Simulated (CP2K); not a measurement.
# SiO (SMILES O=[Si]) at B3LYP/Sadlej-pVTZ (ngrids 5)

What is the energy difference between two shapes of SiO at B3LYP/Sadlej-pVTZ (ngrids 5)? 

The calculation is run with CP2K 2026.2.

7 further runs of the same task are left out: 1 that didn't finish, 6 set aside as unsound or not needed. Runs told in other sessions of the task aren't counted.

**1. Starting point**

SiO: 2 atoms, total charge 0, spin state singlet. As SMILES, `O=[Si]`. The shape is that of a PBE0-D4/def2-TZVP optimisation.

Bond lengths: O1–Si2 1.509 Å.

**2. A single-point energy at B3LYP/Sadlej-pVTZ (ngrids 5)**

mol.inp reads:

```
&GLOBAL
  PROJECT_NAME mol
  RUN_TYPE ENERGY
  PRINT_LEVEL MEDIUM
&END GLOBAL

&FORCE_EVAL
  METHOD QS
  &DFT
    BASIS_SET_FILE_NAME EMSL_BASIS_SETS
    POTENTIAL_FILE_NAME POTENTIAL
    &QS
      METHOD GAPW
      EPS_DEFAULT 1.0E-10
    &END QS
    ! plane-wave cutoff in Ry
    &MGRID
      CUTOFF 320
      REL_CUTOFF 50
      NGRIDS 5
    &END MGRID
    ! cluster boundary conditions
    &POISSON
      PERIODIC NONE
      POISSON_SOLVER WAVELET
    &END POISSON
    ! self-consistent field
    &SCF
      SCF_GUESS ATOMIC
      EPS_SCF 1.0E-06
      MAX_SCF 100
      ADDED_MOS 10
      &DIAGONALIZATION
        ALGORITHM STANDARD
      &END DIAGONALIZATION
      &MIXING
        METHOD DIRECT_P_MIXING
        ALPHA 0.4
      &END MIXING
    &END SCF
    &XC
      &XC_FUNCTIONAL
        &HYB_GGA_XC_B3LYP
        &END HYB_GGA_XC_B3LYP
      &END XC_FUNCTIONAL
      ! exact exchange
      &HF
        FRACTION 0.2
        &SCREENING
          EPS_SCHWARZ 1.0E-09
        &END SCREENING
        &MEMORY
          MAX_MEMORY 1050
        &END MEMORY
      &END HF
    &END XC
    &PRINT
      &MOMENTS
        PERIODIC F
        REFERENCE COM
        MAX_MOMENT 1
      &END MOMENTS
      &MO ON
        ENERGIES T
        OCCUPATION_NUMBERS T
        NDIGITS 6
        &EACH
          QS_SCF 0
        &END EACH
        ADD_LAST NUMERIC
      &END MO
      &HIRSHFELD OFF
      &END HIRSHFELD
    &END PRINT
  &END DFT
  &SUBSYS
    ! box in angstrom
    &CELL
      ABC 8.3 8.3 8.3
      PERIODIC NONE
    &END CELL
    &COORD
      UNIT bohr
      O     -1.2107475     0.4374716    -0.6122713
      Si     1.2107475    -0.4374716     0.6122713
    &END COORD
    &TOPOLOGY
      &CENTER_COORDINATES
      &END CENTER_COORDINATES
    &END TOPOLOGY
    &KIND O
      BASIS_SET Sadlej-pVTZ
      POTENTIAL ALL
    &END KIND
    &KIND Si
      BASIS_SET Sadlej-pVTZ
      POTENTIAL ALL
    &END KIND
  &END SUBSYS
&END FORCE_EVAL
```

Started as:

```sh
$ OMP_NUM_THREADS=1 cp2k.psmp -i mol.inp > mol.out 2>&1
```

Output:

```text
CP2K| version string:                                       CP2K version 2026.2
[...]
 GLOBAL| Method name                                                        CP2K
[...]
 GLOBAL| Run type                                                         ENERGY
[...]
 DFT| Spin restricted Kohn-Sham (RKS) calculation                            RKS
 DFT| Multiplicity                                                             1
[...]
 DFT| Charge                                                                   0
[...]
 FUNCTIONAL| HYB_GGA_XC_B3LYP:
[...]
 QS| Method:                                                                GAPW
[...]
 QS| Density cutoff [a.u.]:                                                160.0
[...]
 QS| Relative density cutoff [a.u.]:                                        25.0
[...]
                             - Atoms:                                          2
[...]
                             - Spherical basis functions:                     56
[...]
 Number of electrons:                                                         22
[...]
     1 P_Mix/Diag. 0.40E+00    4.2     0.32223769      -364.7849282371 -3.65E+02
[...]
    13 DIIS/Diag.  0.15E-05    1.0     0.00000064      -364.7630767136 -3.08E-11
  *** SCF run converged in    13 steps ***
[...]
  Overlap energy of the core charge distribution:               0.00000064171178
  Self energy of the core charge distribution:               -198.57052747259610
  Core Hamiltonian energy:                                   -168.39644604601781
  Hartree energy:                                              33.14706948774609
  Exchange-correlation energy:                                 -8.25265676102618
  Hartree-Fock Exchange energy:                                -5.69955016891668
[...]
                     Mulliken Population Analysis
 #  Atom  Element  Kind  Atomic population                           Net charge
       1     O        1          8.715518                             -0.715518
       2     Si       2         13.284482                              0.715518
 # Total charge                             22.000000                 -0.000000
[...]
  Dipole moment [Debye]
    X=  0.2642552E+01 Y= -0.9544077E+00 Z=  0.1335800E+01  Total=      3.1110022
 ENERGY| Total FORCE_EVAL ( QS ) energy [hartree]           -364.763076713641055
[...]
```

It took 17 s on 1 thread of Arm Neoverse V1, shared host; peak memory 0.42 GiB.

**3. The distorted shape**

calc.inp reads:

```
&GLOBAL
  PROJECT_NAME calc
  RUN_TYPE ENERGY
  PRINT_LEVEL MEDIUM
&END

&FORCE_EVAL
  METHOD QUICKSTEP
  &DFT
    BASIS_SET_FILE_NAME EMSL_BASIS_SETS
    POTENTIAL_FILE_NAME POTENTIAL
    &QS
      METHOD GAPW
      EPS_DEFAULT 1.0E-10
    &END
    &MGRID
      CUTOFF 320
      REL_CUTOFF 50
      NGRIDS 5
    &END
    &POISSON
      PERIODIC NONE
      POISSON_SOLVER WAVELET
    &END
    &SCF
      SCF_GUESS ATOMIC
      EPS_SCF 1.0E-06
      MAX_SCF 100
      ADDED_MOS 10
      &DIAGONALIZATION
        ALGORITHM STANDARD
      &END
      &MIXING
        METHOD DIRECT_P_MIXING
        ALPHA 0.4
      &END
    &END
    &XC
      &XC_FUNCTIONAL
        &HYB_GGA_XC_B3LYP
        &END
      &END
      &HF
        FRACTION 0.2
        &SCREENING
          EPS_SCHWARZ 1.0E-09
        &END
        &MEMORY
          MAX_MEMORY 1050
        &END
      &END
    &END
    &PRINT
      &MOMENTS
        PERIODIC F
        REFERENCE COM
        MAX_MOMENT 1
      &END
      &MO ON
        ENERGIES T
        OCCUPATION_NUMBERS T
        NDIGITS 6
        &EACH
          QS_SCF 0
        &END
        ADD_LAST NUMERIC
      &END
      &HIRSHFELD OFF
      &END
    &END
  &END
  &SUBSYS
    &CELL
      ABC 8.3 8.3 8.3
      PERIODIC NONE
    &END
    &COORD
      UNIT bohr
      O     -1.3738951     0.3881120    -0.6517760
      Si     1.1073379    -0.3819155     0.5574239
    &END
    &TOPOLOGY
      &CENTER_COORDINATES
      &END
    &END
    &KIND O
      BASIS_SET Sadlej-pVTZ
      POTENTIAL ALL
    &END
    &KIND Si
      BASIS_SET Sadlej-pVTZ
      POTENTIAL ALL
    &END
  &END
&END
```

Started as:

```sh
$ OMP_NUM_THREADS=1 cp2k.psmp -i calc.inp > calc.out 2>&1
```

Output:

```text
CP2K| version string:                                       CP2K version 2026.2
[...]
 GLOBAL| Method name                                                        CP2K
[...]
 GLOBAL| Run type                                                         ENERGY
[...]
 DFT| Spin restricted Kohn-Sham (RKS) calculation                            RKS
 DFT| Multiplicity                                                             1
[...]
 DFT| Charge                                                                   0
[...]
 FUNCTIONAL| HYB_GGA_XC_B3LYP:
[...]
 QS| Method:                                                                GAPW
[...]
 QS| Density cutoff [a.u.]:                                                160.0
[...]
 QS| Relative density cutoff [a.u.]:                                        25.0
[...]
                             - Atoms:                                          2
[...]
                             - Spherical basis functions:                     56
[...]
 Number of electrons:                                                         22
[...]
     1 P_Mix/Diag. 0.40E+00    4.2     0.31991029      -364.7768379833 -3.65E+02
[...]
    13 DIIS/Diag.  0.15E-05    1.0     0.00000061      -364.7634344860 -2.46E-11
  *** SCF run converged in    13 steps ***
[...]
  Overlap energy of the core charge distribution:               0.00000053998971
  Self energy of the core charge distribution:               -198.57052747259610
  Core Hamiltonian energy:                                   -168.41318872223661
  Hartree energy:                                              33.16215763956836
  Exchange-correlation energy:                                 -8.24985901554365
  Hartree-Fock Exchange energy:                                -5.69833691679583
[...]
                     Mulliken Population Analysis
 #  Atom  Element  Kind  Atomic population                           Net charge
       1     O        1          8.714074                             -0.714074
       2     Si       2         13.285926                              0.714074
 # Total charge                             22.000000                  0.000000
[...]
  Dipole moment [Debye]
    X=  0.2718794E+01 Y= -0.8433273E+00 Z=  0.1324415E+01  Total=      3.1396048
 ENERGY| Total FORCE_EVAL ( QS ) energy [hartree]           -364.763434485955315
[...]
```

It took 17 s on 1 thread of Arm Neoverse V1, shared host; peak memory 0.42 GiB.

**4. What came out**

At B3LYP/Sadlej-pVTZ (ngrids 5):

| quantity | value |
| --- | --- |
| first shape: total energy | -364.76308 Eh |
| first shape: dipole moment | 3.11 D |
| first shape: HOMO energy | -8.66 eV |
| first shape: LUMO energy | -2.25 eV |
| first shape: HOMO–LUMO gap | 6.41 eV |
| distorted shape: total energy | -364.76343 Eh |
| distorted shape: dipole moment | 3.14 D |
| distorted shape: HOMO energy | -8.66 eV |
| distorted shape: LUMO energy | -2.27 eV |
| distorted shape: HOMO–LUMO gap | 6.39 eV |
| energy change with the atoms displaced | -0.010 eV |

With the atoms displaced the energy falls by 0.01 eV (0.9 kJ/mol). The first shape isn't relaxed at this level, so the change isn't measured from a minimum.
